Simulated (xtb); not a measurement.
xtb input (GFN1-xTB):

```bash
xtb mol.xyz --gfn 1 --sp --chrg 0 --uhf 1
```
mol.xyz:
```
7

C     -0.89003452    -0.00503940     0.00658504
O     -0.81527396    -1.01562247     0.64008523
O      0.16868768     0.71691379    -0.45026202
H     -1.81180777     0.49694744    -0.30468965
C      1.42724168     0.27544195    -0.17823519
H      1.55398746    -0.63018598     0.38924230
H      2.20726758     0.90049269    -0.57323748
```

End of the output:

```
         :::::::::::::::::::::::::::::::::::::::::::::::::::::
         ::                     SUMMARY                     ::
         :::::::::::::::::::::::::::::::::::::::::::::::::::::
         :: total energy             -15.159787900733 Eh    ::
         :: gradient norm              0.030517296163 Eh/a0 ::
         :: HOMO-LUMO gap              2.823257327158 eV    ::
         ::.................................................::
         :: SCC energy               -15.279418004084 Eh    ::
         :: -> electrostatic           0.074974571070 Eh    ::
         :: repulsion energy           0.121079771932 Eh    ::
         :: dispersion energy         -0.001449668580 Eh    ::
         :: halogen bond corr.         0.000000000000 Eh    ::
         :: add. restraining           0.000000000000 Eh    ::
         :: total charge               0.000000000000 e     ::
         :::::::::::::::::::::::::::::::::::::::::::::::::::::

           -------------------------------------------------
          |                Property Printout                |
           -------------------------------------------------

    * Orbital Energies and Occupations

         #    Occupation            Energy/Eh            Energy/eV
      -------------------------------------------------------------
         1        2.0000           -0.8561283             -23.2964
         2        2.0000           -0.8065501             -21.9473
         3        2.0000           -0.7381518             -20.0861
         4        2.0000           -0.6684273             -18.1888
         5        2.0000           -0.6477452             -17.6260
         6        2.0000           -0.6410709             -17.4444
         7        2.0000           -0.6046971             -16.4546
         8        2.0000           -0.5712945             -15.5457
         9        2.0000           -0.5620264             -15.2935
        10        2.0000           -0.5291481             -14.3989
        11        2.0000           -0.4828391             -13.1387
        12        1.0000           -0.3665645              -9.9747 (HOMO)
        13                         -0.2628117              -7.1515 (LUMO)
        14                         -0.1358637              -3.6970
        15                         -0.1222261              -3.3259
        16                         -0.0869271              -2.3654
Note: The following floating-point exceptions are signalling: IEEE_DENORMAL
normal termination of xtb
        17                          0.1140224               3.1027
        18                          0.1772701               4.8238
        19                          0.2528478               6.8803
        20                          0.2863901               7.7931
        21                          0.4196741              11.4199
        22                          0.7352726              20.0078
      -------------------------------------------------------------
                  HL-Gap            0.1037528 Eh            2.8233 eV
             Fermi-level           -0.3696950 Eh          -10.0599 eV

  Mulliken/CM5 charges         n(s)   n(p)   n(d)
     1C     0.55208  0.56645   0.959  2.489  0.000
     2O    -0.50410 -0.55910   1.717  4.787  0.000
     3O    -0.35428 -0.43844   1.686  4.669  0.000
     4H     0.03559  0.10731   0.964  0.000  0.000
     5C     0.16345  0.09019   1.008  2.829  0.000
     6H     0.05948  0.12457   0.941  0.000  0.000
     7H     0.04779  0.10902   0.952  0.000  0.000

Wiberg/Mayer (AO) data.
largest (>0.10) Wiberg bond orders for each atom

 ---------------------------------------------------------------------------
     #   Z sym  total        # sym  WBO       # sym  WBO       # sym  WBO
 ---------------------------------------------------------------------------
     1   6 C    3.840 --     2 O    1.737     3 O    1.050     4 H    0.936
                             5 C    0.104
     2   8 O    1.987 --     1 C    1.737     3 O    0.123
     3   8 O    2.323 --     5 C    1.123     1 C    1.050     2 O    0.123
     4   1 H    1.010 --     1 C    0.936
     5   6 C    3.265 --     3 O    1.123     7 H    0.983     6 H    0.976
                             1 C    0.104
     6   1 H    1.008 --     5 C    0.976
     7   1 H    1.011 --     5 C    0.983
 ---------------------------------------------------------------------------

Topologies differ in total number of bonds
Writing topology from bond orders to xtbtopo.mol

 dipole moment from electron density (au)
     X       Y       Z
   0.4064   0.7954  -0.5004  total (Debye):    2.602

           -------------------------------------------------
          | TOTAL ENERGY              -15.159787900733 Eh   |
          | GRADIENT NORM               0.030517296163 Eh/α |
          | HOMO-LUMO GAP               2.823257327158 eV   |
           -------------------------------------------------

------------------------------------------------------------------------
------------------------------------------------------------------------
 total:
 SCF:
```
